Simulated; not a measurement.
# AlBH (quartet): inputs that go wrong at distance B1–H3 = 2.147 Å

2 inputs are run for AlBH (quartet) as typed; the log has to tell whether the result can be used and what must change.

Method: the settings change from run to run; program: unnamed code, Gaussian basis.

**1. The geometry**

The geometry derives from a PBE0/def2-TZVP stationary point (not a proven minimum). One bond is set to the value named and the two fragments are kept rigid.

3 atoms, charge 0, spin multiplicity 4.

Atoms are counted from 1 here; the program's logs count them from 0.

Bond lengths: B1–Al2 1.941 Å.

**2. Attempt 1**

Input file in.yaml:

```yaml
crystal:
  periodic: [false, false, false]
  atoms:
    - {symbol: B, position_ang: [0.000000, 0.000000, -0.068733]}
    - {symbol: Al, position_ang: [0.000000, 0.000000, -2.009533]}
    - {symbol: H, position_ang: [0.000000, 0.000000, 2.078267]}
basis:
  gaussian: {orbitals: 6-31G, point_charges: [{charge: -1.00, position_ang: [3.081, -0.806, -0.778]}]}
correlation: {method: sc_nevpt2, electrons: outside_noble_gas, active_space: {window: {electrons: 5, orbitals: 5}}}
accuracy: high
magnetization: {spin_polarized: true, initial_magnetization: 3}
```

Started as:

```bash
dft run in.yaml --threads 1 --pin off --events-out ev --progress --plain --max-ram 2393MiB
```

The program printed:

```text
Error: invalid value for `correlation.active_space`: it starts from restricted Hartree–Fock orbitals; set hamiltonian.xc: hf without magnetization.spin_polarized
```

It took 0.03 s on 1 thread of Arm Neoverse V1, shared host.

**Diagnosis.** The run was refused. An active space is asked on unrestricted orbitals. To mend it, drop spin_polarized: true.

**3. Attempt 2**

Input file in.yaml:

```yaml
crystal:
  periodic: [false, false, false]
  atoms:
    - {symbol: B, position_ang: [0.000000, 0.000000, -0.068733]}
    - {symbol: Al, position_ang: [0.000000, 0.000000, -2.009533]}
    - {symbol: H, position_ang: [0.000000, 0.000000, 2.078267]}
basis:
  gaussian: {orbitals: 6-31G}
magnetization: {spin_polarized: false, initial_magnetization: 4}
correlation: {method: ccsd, electrons: outside_noble_gas}
accuracy: high
output: {forces: true}
```

Launched as before.

The program printed:

```text
Error: a molecule whose nuclei and cores have a total charge of 19 cannot have a net charge of 0 together with 4 unpaired electrons
```

Run time: 0.03 s. Hardware: 1 thread of Arm Neoverse V1, shared host.

Diagnosis: The run was refused. The number of unpaired electrons doesn't fit the electron count. Fix: make charge and initial_magnetization agree.

**4. How the runs ended**

| attempt | level | ended | cause | time |
| --- | --- | --- | --- | --- |
| 1 | NEVPT2(5,5)/6-31G | refused | an active space is asked on unrestricted orbitals | 0.03 s |
| 2 | CCSD on ROHF/6-31G | refused | the number of unpaired electrons doesn't fit the electron count | 0.03 s |

2 refused.
